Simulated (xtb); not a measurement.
The xtb input, for H2S set to an excited quintet state (four unpaired electrons; the ground state is a singlet) at a fixed geometry that isn't relaxed for it:
```
$ xtb mol.xyz --gfn 1 --chrg 0 --uhf 4 --json

# file mol.xyz
3

S     -0.00035523    -0.00209154     0.10204772
H     -0.03705710     0.97315096    -0.79691824
H      0.04274080    -0.93968637    -0.83584535
```

### Question
What does this run give for the dipole moment, total energy, Mulliken partial charges in atom order?

### Answer

| Item | Value |
|---|---|
| dipole moment | 0.83 D |
| total energy | -4.1303 Eh |
| Mulliken partial charges in atom order | S1 0.08, H2 -0.04, H3 -0.04 |
